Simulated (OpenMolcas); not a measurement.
**H3O+ (SMILES [OH3+]): levels of theory compared**

We compute a comparison of 3 runs (HF/ANO-XS-MB, CASSCF(8,7)/ANO-XS-VDZ, CASSCF(8,7)/ANO-XS-VDZP) of H3O+. 

The calculation is run with OpenMolcas 26.06.

### 1 The system as given

H3O+ has 4 atoms, charge +1, and is taken as a singlet. SMILES: `[OH3+]`. Geometry: relaxed at PBE0-D4/def2-TZVP.

Bond lengths: O1–H2 0.978 Å, O1–H3 0.978 Å, O1–H4 0.978 Å. Angles: H2–O1–H3 113.0°, H2–O1–H4 113.0°, H3–O1–H4 113.0°.

### 2 A single-point energy at HF/ANO-XS-MB (DKH2) (run 1)

step1.inp

```
>>> EXPORT MOLCAS_PRINT=2

&GATEWAY
  Coord
  4
  bohr
  O      0.34387346    -0.10714747    -0.09970195
  H      0.41396340     1.73560006     0.02861045
  H     -0.77269012    -0.69596723    -1.45013803
  H      0.01485325    -0.93248536     1.52126732
  Basis = ANO-XS-MB
  Group = NoSym

&SEWARD
  Relativistic = R02E00

&SCF
  Charge = 1
  PrOrbitals = 0
```

The run is started by

```console
$ export MOLCAS_MEM=1860
$ pymolcas step1.inp > step1.log
```

The log of the run:

```text
--- Start Module: gateway ---
[...]
--- Stop Module: gateway /rc=_RC_ALL_IS_WELL_ ---
--- Start Module: seward ---
[...]
      Basis functions            8
--- Stop Module: seward /rc=_RC_ALL_IS_WELL_ ---
--- Start Module: scf ---
[...]
       Convergence after  10 Iterations
[...]
::    Total SCF energy                                -76.1695821700
[...]
      Total spin, S                                     0.0000000000
[...]
      Total electronic charge=   10.000000
      Total            charge=    1.000000
[...]
      Dipole Moment (debye):
      Origin of the operator (angstrom)=    0.1434   -0.0447   -0.0416
                   X= -2.2006E+00               Y=  6.8580E-01               Z=  6.3803E-01           Total=  2.3917E+00
      Center of Charge (angstrom)
[...]
--- Stop Module: scf /rc=_RC_ALL_IS_WELL_ ---
[...]
```

Run time: 1.2 s. Hardware: 1 thread of AMD EPYC 9R45 (Zen 5), shared host; peak memory 0.37 GiB.

### 3 A single-point energy at CASSCF(8,7)/ANO-XS-VDZ (DKH2, RICD fitting) (run 2)

step2.inp

```
&GATEWAY
 Coord
 4
 bohr
 O      0.34387346    -0.10714747    -0.09970195
 H      0.41396340     1.73560006     0.02861045
 H     -0.77269012    -0.69596723    -1.45013803
 H      0.01485325    -0.93248536     1.52126732
 Basis = ANO-XS-MB
 Group = NoSym

&SEWARD
 Relativistic = R02E00

&RASSCF
 FileOrb = $CurrDir/step1.ScfOrb
 Spin = 1
 Nactel = 8 0 0
 Inactive = 1
 Ras2 = 7
 OrbListing = Nothing
>>> COPY $Project.RunFile RUNFIL1
>>> COPY $Project.RasOrb INPORB

&GATEWAY
 Coord
 4
 bohr
 O      0.34387346    -0.10714747    -0.09970195
 H      0.41396340     1.73560006     0.02861045
 H     -0.77269012    -0.69596723    -1.45013803
 H      0.01485325    -0.93248536     1.52126732
 Basis = ANO-XS-VDZ
 Group = NoSym
 RICD

&SEWARD
 Relativistic = R02E00
>>> COPY $Project.RunFile RUNFIL2

&EXPBAS

&RASSCF
 FileOrb = $Project.ExpOrb
 Spin = 1
 Nactel = 8 0 0
 Inactive = 1
 Ras2 = 7
 OrbListing = Nothing
 OrbAppear = Compact
```

The run is started by

```console
$ export MOLCAS_MEM=1860
$ pymolcas step2.inp > step2.log
```

The log of the run:

```text
--- Start Module: gateway ---
[...]
--- Stop Module: gateway /rc=_RC_ALL_IS_WELL_ ---
[...]
      Basis functions            8
[...]
      Number of active orbitals                  7
[...]
      Spin quantum number                      0.0
[...]
      Active orbitals                            7
[...]
      Number of CSFs                           490
[...]
      Number of root(s) required                 1
[...]
      Convergence after  6 iterations
[...]
      printout of CI-coefficients larger than  0.05 for root  1
      energy=     -76.220274
      conf/sym  1111111     Coeff  Weight
             1  2222000  -0.98796 0.97607
            74  2202020   0.06445 0.00415
           145  2022002   0.06445 0.00415
      Natural orbitals and occupation numbers for root  1
      sym 1:   1.990861   1.980975   1.980974   1.998820   0.012747   0.017812   0.017811
      ************************************************************************************************************************
      *                                                    Final results                                                     *
[...]
::    RASSCF root number  1 Total energy:    -76.22027444
[...]
      Basis functions           15
[...]
--- Start Module: expbas ---
[...]
      Convergence after 11 iterations
[...]
      Natural orbitals and occupation numbers for root  1
      sym 1:   1.982136   1.978055   1.978055   1.998976   0.019838   0.021471   0.021470
      ************************************************************************************************************************
      *                                                    Final results                                                     *
[...]
::    RASSCF root number  1 Total energy:    -76.40403048
[...]
      Total electronic charge=   10.000000
      Total            charge=    1.000000
[...]
```

Wall time 2.6 s (1 thread of AMD EPYC 9R45 (Zen 5), shared host); peak memory 0.37 GiB.

### 4 A single-point energy at CASSCF(8,7)/ANO-XS-VDZP (DKH2, RICD fitting) (run 3)

step2.inp

```
&gateway
  coord
  4
  bohr
  O      0.34387346    -0.10714747    -0.09970195
  H      0.41396340     1.73560006     0.02861045
  H     -0.77269012    -0.69596723    -1.45013803
  H      0.01485325    -0.93248536     1.52126732
  basis
  ANO-XS-MB
  group
  NoSym

&seward
  relativistic
  R02E00

&rasscf
  fileorb
  $CurrDir/step1.ScfOrb
  spin
  1
  nactel
  8 0 0
  inactive
  1
  ras2
  7
  orblisting
  Nothing
>>> COPY $Project.RunFile RUNFIL1
>>> COPY $Project.RasOrb INPORB

&gateway
  coord
  4
  bohr
  O      0.34387346    -0.10714747    -0.09970195
  H      0.41396340     1.73560006     0.02861045
  H     -0.77269012    -0.69596723    -1.45013803
  H      0.01485325    -0.93248536     1.52126732
  basis
  ANO-XS-VDZP
  group
  NoSym
  ricd

&seward
  relativistic
  R02E00
>>> COPY $Project.RunFile RUNFIL2

&expbas

&rasscf
  fileorb
  $Project.ExpOrb
  spin
  1
  nactel
  8 0 0
  inactive
  1
  ras2
  7
  orblisting
  Nothing
  orbappear
  Compact
```

The run is started by

```console
$ export MOLCAS_MEM=1860
$ pymolcas step2.inp > step2.log
```

The log of the run:

```text
--- Start Module: gateway ---
[...]
--- Stop Module: gateway /rc=_RC_ALL_IS_WELL_ ---
[...]
      Basis functions            8
[...]
      Number of active orbitals                  7
[...]
      Spin quantum number                      0.0
[...]
      Active orbitals                            7
[...]
      Number of CSFs                           490
[...]
      Number of root(s) required                 1
[...]
      Convergence after  6 iterations
[...]
      printout of CI-coefficients larger than  0.05 for root  1
      energy=     -76.220274
      conf/sym  1111111     Coeff  Weight
             1  2222000  -0.98796 0.97607
            74  2202020   0.06445 0.00415
           145  2022002   0.06445 0.00415
      Natural orbitals and occupation numbers for root  1
      sym 1:   1.990861   1.980975   1.980974   1.998820   0.012747   0.017812   0.017811
      ************************************************************************************************************************
      *                                                    Final results                                                     *
[...]
::    RASSCF root number  1 Total energy:    -76.22027444
[...]
      Basis functions           29
[...]
--- Start Module: expbas ---
[...]
      Convergence after 12 iterations
[...]
      Natural orbitals and occupation numbers for root  1
      sym 1:   1.981890   1.980002   1.980001   1.999215   0.019715   0.019589   0.019588
      ************************************************************************************************************************
      *                                                    Final results                                                     *
[...]
::    RASSCF root number  1 Total energy:    -76.44432230
[...]
      Total electronic charge=   10.000000
      Total            charge=    1.000000
[...]
```

Wall time 2.8 s (1 thread of AMD EPYC 9R45 (Zen 5), shared host); peak memory 0.37 GiB.

### 5 All runs side by side

| run | level | integral approximation | active rule | inactive | energy (Eh) | wall time |
| --- | --- | --- | --- | --- | --- | --- |
| 1 | HF/ANO-XS-MB (DKH2) | none | – | – | -76.169582 | 1.2 s |
| 2 | CASSCF(8,7)/ANO-XS-VDZ (DKH2, RICD fitting) | RICD | full valence | 1 | -76.404030 | 2.6 s |
| 3 | CASSCF(8,7)/ANO-XS-VDZP (DKH2, RICD fitting) | RICD | full valence | 1 | -76.444322 | 2.8 s |

### 6 Summary of results

| quantity | value |
| --- | --- |
| run 3, CASSCF(8,7)/ANO-XS-VDZP: total energy | -76.44432 Eh |

All runs together took 6.6 s, the longest 2.8 s.
